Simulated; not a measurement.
Isomers of C4H8S, relaxed with PBE0-D4/def2-TZVP; electronic energies, one conformer each and not always the lowest. Functionals use def2-TZVPP; CBS adds triple-zeta CCSD(T) − MP2 to the MP2 limit of def2-TZVPP and def2-QZVPP.

(1) Order them by energy at frozen-core CCSD(T)/CBS, lowest first. (An estimate is asked.)
A. `CC1CCS1`
B. `C1CCSC1`
C. `C=CSCC`
D. `C[C@H]1C[C@@H]1S`

(2) How do MP2/CBS(def2), r2SCAN-D4, B2PLYP, ωB97M-V place them (kJ/mol, against `C1CCSC1`)? (Best estimate.)

## Answers

(1) B (0.0 kJ/mol), A (61.6 kJ/mol), C (76.7 kJ/mol), D (98.0 kJ/mol).

(2) The calculation gave: 
```csv
isomer,MP2/CBS(def2),r2SCAN-D4,B2PLYP,ωB97M-V
`C=CSCC`,84.2,71.2,67.4,79.3
`C[C@H]1C[C@@H]1S`,97.5,91.0,91.4,92.2
`CC1CCS1`,63.4,62.9,60.1,60.6
```

Wall time of a run on species here: PBE0-D4/def2-TZVP vibrational analysis, 3.5 min. It ran on 4 threads of Arm Neoverse V2. Shared host; development build.
